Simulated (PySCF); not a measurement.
## $^{15}$N chemical shifts

Level of theory: GFN2-xTB geometry, PBE0/pcSseg-1 with gauge-including orbitals, in PySCF (one computed conformer, fast rotation and ring inversion assumed for equivalent nuclei, gas phase, non-relativistic Hamiltonian).

Shieldings were converted by a linear fit to measured shifts: $^{15}$N: δ = -148.07 − 0.921σ (rms 6.3 ppm, 71 shifts vs CH3NO2, solution or neat liquid). A few per cent of atoms miss by over 2 rms, more outside the fitted compound classes.

Problem. Give the $^{15}$N shifts of `CS[Si@@H](N)[SiH2][SiH2]C#N`, `C=NC(=C)C#N`.

Solution. 
| compound | environment | δ (ppm) |
| --- | --- | --- |
| [CH3:1][S:2][Si@@H:3]([NH2:4])[SiH2:5][SiH2:6][C:7]#[N:8] | N8: nitrile nitrogen | -53.8 |
| [CH3:1][S:2][Si@@H:3]([NH2:4])[SiH2:5][SiH2:6][C:7]#[N:8] | N4: nitrogen bonded to Si, 2 H | -386.2 |
| [CH2:1]=[N:2][C:3](=[CH2:4])[C:5]#[N:6] | N2: imine nitrogen | -35.0 |
| [CH2:1]=[N:2][C:3](=[CH2:4])[C:5]#[N:6] | N6: nitrile nitrogen | -97.8 |

Problem. Match the shifts 40.8, -44.3, -84.9, -116.8 ppm to `c1cnccn1`, `c1cncnc1`, `N#CCP1CC[SiH](F)CC1`, `c1ccnnc1`.

Solution. 40.8: c1ccnnc1 (pyridine-type ring nitrogen); -44.3: c1cnccn1 (pyridine-type ring nitrogen); -84.9: c1cncnc1 (pyridine-type ring nitrogen); -116.8: N#CCP1CC[SiH](F)CC1 (nitrile nitrogen).

Run times: 6 timed runs behind this (PBE0/pcSseg-1 NMR shielding; inputs of 10 to 21 atoms) needed 6.7 to 73 s of wall time each (median 8.9 s), on one thread of Arm Neoverse N1 or Arm Neoverse V2 (where recorded). Some hosts were shared with other jobs, which can slow a run.
